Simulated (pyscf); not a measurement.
## Substitution at O: HO–SiH₂–O–SiH₃ + H atom (H•) → •H₂Si–O–SiH₃ + water (H₂O)

Gas phase, doublet surface, charge 0. Bonds broken: Si1–O10. Bonds formed: H4–O10. Structures and frequencies: ωB97X-D3(BJ)/def2-SVP in PySCF.

Transition state (Å):

```xyz
11

Si     0.4975    -0.1257     0.5962
O     -0.1437     1.4031     0.5406
Si    -0.5274     2.4273    -0.7192
H     -0.5087    -1.3155     0.0950
H      1.7400    -0.2801    -0.2009
H      0.7788    -0.3595     2.0477
H     -0.5728     3.8127    -0.1821
H     -1.8691     2.0778    -1.2709
H      0.4936     2.3328    -1.7999
O     -0.7358    -0.7445    -1.1130
H     -1.6376    -0.4370    -0.9080
```

One imaginary mode, 1002i cm⁻¹; descent along it reached the two sides named, in the forms told below.

```tsv
bond	change	reactant side (Å)	saddle	product side
Si1–O10	breaks	1.661	2.197	2.9
H4–O10	forms	3.2	1.355	0.965
```

Electronic energies relative to the separated reactants (kJ/mol):

```json
[
 {"level": "ωB97X-D3(BJ)/def2-TZVP", "barrier": "132.1", "reaction energy": "+53.8", "reverse barrier": "78.3"},
 {"level": "PBE/def2-TZVP", "barrier": "100.5", "reaction energy": "+32.7", "reverse barrier": "67.8"},
 {"level": "r²SCAN/def2-TZVP", "barrier": "109.5", "reaction energy": "+40.5", "reverse barrier": "68.9"},
 {"level": "B3LYP-D3(BJ)/def2-TZVP", "barrier": "117.4", "reaction energy": "+37.1", "reverse barrier": "80.2"},
 {"level": "PBE0-D3(BJ)/def2-TZVP", "barrier": "120.4", "reaction energy": "+41.5", "reverse barrier": "79.0"},
 {"level": "M06-2X/def2-TZVP", "barrier": "149.1", "reaction energy": "+53.2", "reverse barrier": "95.9"},
 {"level": "ωB97M-D3(BJ)/def2-TZVP", "barrier": "135.4", "reaction energy": "+52.9", "reverse barrier": "82.6"},
 {"level": "HF/def2-TZVP", "barrier": "218.0", "reaction energy": "+65.7", "reverse barrier": "152.3"}
]
```

With ωB97M-D3(BJ)/def2-TZVP energies and thermal terms (ideal gas, 1 atm, RRHO with modes under 100 cm⁻¹ raised to 100, one conformer, R ln 2 for chiral ones without a mode under 150 cm⁻¹), in kJ/mol:

```csv
T (K),ΔH‡,ΔG‡,ΔH,ΔG
298,139.4,169.0,+66.2,+49.9
600,136.3,200.1,+62.0,+34.8
900,133.9,232.5,+56.4,+22.3
1200,132.0,265.7,+50.8,+11.8
```

On the product side the descent ends in a complex (not fully relaxed), 20.3 kJ/mol under the separated species and 98.6 kJ/mol under the saddle at ωB97X-D3(BJ)/def2-TZVP. At the saddle there is also a short H–Si contact that neither side keeps. One saddle was located; it need not be the lowest between these sides. The angle at the attacked O is 48° (front-side attack).
